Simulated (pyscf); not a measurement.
**Routes from `[SiH3][O][SiH3]` + `[OH2]`**

Candidate steps break at most two bonds and form at most two, save row 2, whose saddle joins ends that differ by three broken bonds and two formed. Each was searched with GFN2-xTB (tblite) first. Structures and frequencies: ωB97X-D3(BJ)/def2-SVP in PySCF. Energies: ωB97M-D3(BJ)/def2-TZVP, kJ/mol, from the separated reactants, singlet surface; ΔG‡ with ideal gas, 1 atm, RRHO with modes under 100 cm⁻¹ raised to 100, one conformer, R ln 2 for chiral ones without a mode under 150 cm⁻¹.

```tsv
products	type	ΔE‡	ΔE	ΔG‡ 298 K	ΔG‡ 900 K	ν‡ (cm⁻¹)
HO–SiH₂–O–SiH₃ + H₂	four-centre exchange	141.5	-94.9	181.2	276.0	1200i
SiH₂ [singlet] + HO–SiH₃ + H₂O	multi-bond step	232.4	+333.5	–	–	1004i
```

A dash marks a saddle under its separated products, whose escape then sets the rate. Row 2: On the product side the descent ends in an adduct with a O–Si contact, 151.6 kJ/mol under the separated species and 31.2 kJ/mol under the saddle at ωB97X-D3(BJ)/def2-TZVP. 

Plain bond fissions and candidates not yet searched are not listed, and one of them may be faster. Each barrier is that of the saddle found; lower ones may exist.
